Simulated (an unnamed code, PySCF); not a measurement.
Species: C4H8F (charge 0, doublet). It need not be the lowest isomer of its formula. SMILES: C(C[CH]F)C
Geometry from a B3LYP-D3(BJ)/def2-TZVP (unnamed code) optimisation:
```xyz
13

C      2.3583     0.0081     0.0880
C      0.9293    -0.4934    -0.0917
C     -0.0764     0.6623    -0.2804
C     -1.4796     0.2271    -0.4305
F     -2.0400    -0.3366     0.6674
H      2.6869     0.5841    -0.7805
H      2.4400     0.6553     0.9644
H      3.0550    -0.8214     0.2204
H      0.6268    -1.0828     0.7768
H      0.8726    -1.1596    -0.9570
H      0.0014     1.3409     0.5768
H      0.1950     1.2399    -1.1690
H     -1.9075    -0.1521    -1.3512
```
Charge 0, spin multiplicity 2.


Wanted: enthalpy of formation at 298 K (from the atomisation energy, B3LYP-D3(BJ)/def2-TZVP harmonic zero-point and thermal terms from the unnamed code, and the atoms' enthalpies of formation in the G2/97 table; no spin-orbit terms, and no core term in the frozen-core levels), in kcal/mol. Valence correlation only, unless marked. Open shells are spin-unrestricted. No spin-orbit coupling. No relativistic terms. The coupled-cluster limit lacks core correlation, which all-electron functionals hold. Basis-set limits of correlation are two-point, X^-3; Hartree-Fock from the larger set. [CCSD(T)-MP2]/basis is that difference in the basis named.

```csv
level,program,enthalpy of formation at 298 K (kcal/mol),minus last row
HF/cc-pVDZ,unnamed code,284.7,311.2
HF-D4/def2-TZVPD,PySCF + dftd4,252.0,278.5
PBE0/def2-SVP,unnamed code,-46.8,-20.3
r2SCAN0/def2-TZVPD,unnamed code,-19.0,7.5
B2GP-PLYP-D3(BJ)/def2-TZVPD,unnamed code + dftd3,-13.8,12.7
RI-MP2/cc-pVQZ,unnamed code,-29.4,-2.9
"RI-MP2/CBS(cc-pVTZ,cc-pVQZ)+[CCSD(T)-MP2]/cc-pVTZ",unnamed code,-26.5,0.0
```
